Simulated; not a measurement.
Input (CCSD(T)/aug-cc-pVDZ):

Input:
```yaml
crystal:
  periodic: [false, false, false]
  atoms:
    - {symbol: O, position_ang: [0.13599357, 0.55950266, -0.34160035]}
    - {symbol: O, position_ang: [-0.15958912, -0.65619836, 0.39793467]}
    - {symbol: H, position_ang: [1.05373037, 0.81572862, -0.07966861]}
    - {symbol: H, position_ang: [-0.34774107, -1.27257644, -0.34513535]}
    - {symbol: H, position_ang: [-0.51722487, 1.23041339, -0.02587059]}
basis:
  gaussian:
    orbitals: aug-cc-pVDZ
total_charge: 1
magnetization: {spin_polarized: false}
correlation: {method: ccsd_t, electrons: outside_noble_gas}
output: {forces: true}
```

End of the output:

```
Functional definition: HF
integrals: 0.05 GiB planned
687 factors; integrals over basis functions are off by at most 9.5e-4 eV
mean field: 0.13 GiB planned
mean field evaluation 1: about -4107.6305 eV, gradient 4.2e1 eV
mean field evaluation 2: about -4107.6297 eV, gradient 4.2e1 eV
mean field evaluation 4: about -4110.8492 eV, gradient 2.3e0 eV
mean field evaluation 8: about -4110.8741 eV, gradient 1.5e-1 eV
mean field evaluation 16: about -4110.8704 eV, gradient 1.1e0 eV
mean field -4110.87424504 eV, -151.0718420545 hartree, gradient 1.4e-6 eV, S^2 0.000000; 0 other end points of the search recorded, 0 dependent functions left out
2 core orbitals not correlated
reference -4110.87424504 eV, -151.0718420545 hartree; 7, 7 occupied and 64, 64 virtual orbitals, 687 factors
densities: 0.24 GiB planned
second order -11.04138506 eV of doubles, -0.00000000 eV of singles
coupled cluster: 0.17 GiB planned
cycle   1  -11.13050974 eV  change   -8.9e-2 eV  update   7.2e-2
cycle   2  -11.43605636 eV  change   -3.1e-1 eV  update   2.2e-2
cycle   3  -11.50762777 eV  change   -7.2e-2 eV  update   1.1e-2
cycle   4  -11.50319147 eV  change    4.4e-3 eV  update   2.6e-3
cycle   5  -11.50396010 eV  change   -7.7e-4 eV  update   1.1e-3
cycle   6  -11.50427444 eV  change   -3.1e-4 eV  update   4.0e-4
cycle   7  -11.50408098 eV  change    1.9e-4 eV  update   1.5e-4
cycle   8  -11.50411081 eV  change   -3.0e-5 eV  update   5.4e-5
cycle   9  -11.50412088 eV  change   -1.0e-5 eV  update   1.9e-5
cycle  10  -11.50411071 eV  change    1.0e-5 eV  update   8.8e-6
cycle  11  -11.50412316 eV  change   -1.2e-5 eV  update   4.0e-6
perturbative correction -0.33424577 eV, -0.0122833053 hartree
the calculation of the forces begins
Total energy: -4122.71261397 eV, -151.5068940883 hartree
Atom 0 at     0.135994     0.559503    -0.341600 Å, force     0.073407     0.361999    -0.646790 eV/Å
Atom 1 at    -0.159589    -0.656198     0.397935 Å, force    -0.073724    -0.340602     0.472601 eV/Å
Atom 2 at     1.053730     0.815729    -0.079669 Å, force    -0.013211    -0.016252     0.137736 eV/Å
Atom 3 at    -0.347741    -1.272576    -0.345135 Å, force     0.001268     0.017830    -0.100411 eV/Å
Atom 4 at    -0.517225     1.230413    -0.025871 Å, force     0.012260    -0.022975     0.136863 eV/Å
Dipole moment:     0.103584     0.418527    -0.201318 e Å
```
